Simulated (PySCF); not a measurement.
# C2H5NO2 (SMILES N/C(O)=C\O): B3LYP/cc-pVDZ

What is the vertical singlet–triplet gap of C2H5NO2 at B3LYP/cc-pVDZ? 

Program for the calculation: PySCF 2.14.0.

2 further runs of the same task are left out: 2 set aside as unsound or not needed.

## 1. The molecule

C2H5NO2 has 10 atoms, charge 0, and is taken as a singlet. SMILES: `N/C(O)=C\O`. The coordinates come from a PBE0-D4/def2-TZVP relaxation. This is one conformer, not always the lowest.

Bond lengths: N1–C2 1.405 Å, C2–O3 1.373 Å, C2–C4 1.332 Å, C4–O5 1.357 Å, N1–H6 1.014 Å, N1–H7 1.014 Å, O3–H8 0.962 Å, C4–H9 1.083 Å, O5–H10 0.970 Å. Some angles: N1–C2–O3 115.0°, N1–C2–C4 119.5°, O3–C2–C4 125.5°, C2–C4–O5 123.1°, C2–N1–H6 111.4°, C2–N1–H7 111.4°, C2–O3–H8 109.4°, C2–C4–H9 123.4°, O5–C4–H9 113.5°, C4–O5–H10 105.2°.

## 2. The energy at B3LYP/cc-pVDZ

Contents of input.py:

```python
# NC(O)=CO
from pyscf import gto, dft

system = gto.Mole()
system.atom = [
    ('N', (0.626700, 1.158600, 0.097800)),
    ('C', (0.030700, -0.020300, -0.380800)),
    ('O', (0.058900, -0.172600, -1.744700)),
    ('C', (-0.503100, -0.882600, 0.482800)),
    ('O', (-0.503500, -0.683100, 1.824900)),
    ('H', (0.167300, 1.983300, -0.272900)),
    ('H', (1.606000, 1.210300, -0.160600)),
    ('H', (-0.366300, -1.002700, -1.981800)),
    ('H', (-0.978200, -1.809000, 0.183000)),
    ('H', (-0.055400, 0.166900, 1.955000)),
]
system.charge = 0
system.basis = 'cc-pvdz'
system.max_memory = 1860
system.verbose = 3
system.build()

calc0 = dft.RKS(system, xc='b3lyp')
calc0.conv_tol = 1e-10
calc0.grids.level = 5
calc0.kernel()
if not calc0.converged:
    calc0 = calc0.newton().run(calc0.mo_coeff, calc0.mo_occ)

e_tot = calc0.e_tot
print(f'total energy: {e_tot:.8f} hartree')
```

Run with:

```sh
$ OMP_NUM_THREADS=1 python input.py
```

Log:

```text
converged SCF energy = -284.401889757217
total energy: -284.40188976 hartree
```

It took 27 s on 1 thread of Arm Neoverse V1, shared host; peak memory 0.48 GiB.

## 3. The triplet

Contents of calc.py:

```python
from pyscf import gto, dft

system = gto.Mole()
system.atom = '''
N      1.184291     2.189437     0.184815
C      0.058015    -0.038361    -0.719608
O      0.111305    -0.326167    -3.297005
C     -0.950721    -1.667872     0.912360
O     -0.951477    -1.290872     3.448561
H      0.316151     3.747894    -0.515706
H      3.034900     2.287136    -0.303490
H     -0.692207    -1.894828    -3.745059
H     -1.848530    -3.418515     0.345820
H     -0.104691     0.315395     3.694415
'''
system.basis = 'cc-pvdz'
system.max_memory = 1860
system.verbose = 3
system.spin = 2
system.unit = 'bohr'
system.build()

calc0 = dft.UKS(system, xc='b3lyp')
calc0.grids.level = 5
calc0.conv_tol = 1e-10
calc0.kernel()
if not calc0.converged:
    calc0 = calc0.newton().run(calc0.mo_coeff, calc0.mo_occ)

energy = calc0.e_tot
print('E = %.10f Eh' % energy)
```

Run with:

```sh
$ OMP_NUM_THREADS=1 python calc.py
```

Log:

```text
WARN: HOMO -0.0153272028285523 >= LUMO -0.244042989276811

WARN: HOMO -0.00803804164357169 >= LUMO -0.0436170207869719

WARN: HOMO -0.0187263716146724 >= LUMO -0.0844868838039061

WARN: HOMO -0.0436262971432471 >= LUMO -0.102015347285288

WARN: HOMO -0.0400999177442771 >= LUMO -0.0960790285610771

WARN: HOMO -0.0393855691034601 >= LUMO -0.0942483988141318

WARN: HOMO -0.0400999685431174 >= LUMO -0.094547601368677

WARN: HOMO -0.0401756894127896 >= LUMO -0.0945145575508177

WARN: HOMO -0.0401583926958184 >= LUMO -0.0944451930060706

WARN: HOMO -0.0401714606501993 >= LUMO -0.0944548229473812

WARN: HOMO -0.0401686199102791 >= LUMO -0.0944508008955873

WARN: HOMO -0.040169397696932 >= LUMO -0.0944539689209916

WARN: HOMO -0.0401707365460351 >= LUMO -0.0944551796433388

WARN: HOMO -0.0401689552404618 >= LUMO -0.094453976074365

converged SCF energy = -284.249606079474  <S^2> = 2.0063328  2S+1 = 3.0042189
E = -284.2496060795 Eh
```

Wall time 56 s (1 thread of Arm Neoverse V1, shared host); peak memory 0.51 GiB.

## 4. Summary of results

Level: B3LYP/cc-pVDZ.

```
                                        quantity          value
                           singlet: total energy  -284.40189 Eh
                          singlet: dipole moment         1.55 D
                            singlet: HOMO energy       -5.13 eV
                            singlet: LUMO energy        1.30 eV
                          singlet: HOMO–LUMO gap        6.43 eV
                           triplet: total energy  -284.24961 Eh
                          triplet: dipole moment         1.44 D
     triplet: HOMO energy (highest over α and β)       -1.09 eV
                                   triplet: ⟨S²⟩          2.006
vertical energy of the triplet above the singlet       4.144 eV
```

**Reading.** At this shape the triplet lies 4.14 eV (400 kJ/mol) above the singlet. Mulliken charges (singlet) run from -0.19 on O3 to +0.14 on H8; they depend strongly on the basis.
